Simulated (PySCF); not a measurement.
Compound: C₅H₈.
SMILES with atom numbers: `[CH2:1]1[CH2:2][C@H:3]2[CH2:4][C@@H:5]12` (hydrogens: H6, H7 on C1; H8, H9 on C2; H10 on C3; H11, H12 on C4; H13 on C5)

Computed with PySCF 2.14.0, density-fitted response routines, TDDFT CAM-B3LYP/def2-SVPD, vertical, gas phase, core orbitals frozen in the response. Isolated species at its GFN2-xTB geometry, gas phase.

| state | E (eV) | λ (nm) | ν̃ (cm⁻¹) | f | symmetry | main configurations (H = HOMO, L = LUMO) |
| --- | --- | --- | --- | --- | --- | --- |
| S1 | 7.46 | 166.3 | 60150 | 0.0038 | A′ | H→L (88%), H→L+2 (9%) |
| S2 | 7.82 | 158.5 | 63090 | 0.0037 | A″ | H→L+1 (85%), H-1→L (11%) |
| S3 | 8.00 | 155.0 | 64520 | 0.0002 | – | H-1→L (81%), H→L+1 (10%) |
| S4 | 8.08 | 153.4 | 65210 | 0.070 | A′ | H→L+2 (72%), H→L+3 (13%) |
| S5 | 8.17 | 151.8 | 65880 | 0.013 | A′ | H→L+3 (82%), H→L+2 (12%) |
| S6 | 8.40 | 147.7 | 67710 | 0.0094 | A′ | H-1→L+1 (90%) |
| S7 | 8.49 | 146.1 | 68460 | 0.0034 | A″ | H-1→L+2 (56%), H-1→L+3 (39%) |
| S8 | 8.61 | 144.0 | 69460 | 0.0001 | – | H-1→L+3 (53%), H-1→L+2 (34%) |

Triplets, Tamm–Dancoff:

```
state  E (eV)  λ (nm)  main configurations (H = HOMO, L = LUMO)
   T1    7.33   169.1                    H→L (84%), H→L+2 (12%)
   T2    7.53   164.6                               H→L+1 (74%)
   T3    7.85   158.0                               H-1→L (82%)
```

The lowest singlet lies at 7.46 eV (166 nm, vacuum ultraviolet) and is very weak; its leading configuration is HOMO→LUMO (88%). The strongest level in the table is S4 at 8.08 eV (153 nm, f = 0.070). Löwdin shares by element: HOMO carbon 76% or more (atoms not listed hold the other 24%); LUMO carbon 42% or more (atoms not listed hold the other 58%). The listed states span 1.15 eV, and the widest gap between neighbours is 0.36 eV (S1 to S2). The oscillator strengths of these states sum to 0.103; summed over the whole spectrum of an exact calculation they would give the number of electrons, 38 (Thomas–Reiche–Kuhn). Orbital energies (eV): HOMO-3 -10.87, HOMO-2 -10.48, HOMO-1 -9.34, HOMO -8.85, LUMO 1.63, LUMO+1 2.01, LUMO+2 2.17. Symmetry labels in Cs follow from the direction of the transition dipole and are given only for states with f of 0.002 or more. The window holds the lowest 8 singlets.

Time and hardware: the TDDFT CAM-B3LYP/def2-SVPD run behind this (13 atoms in its input) needed 13 s of wall time on one thread (processor not recorded).
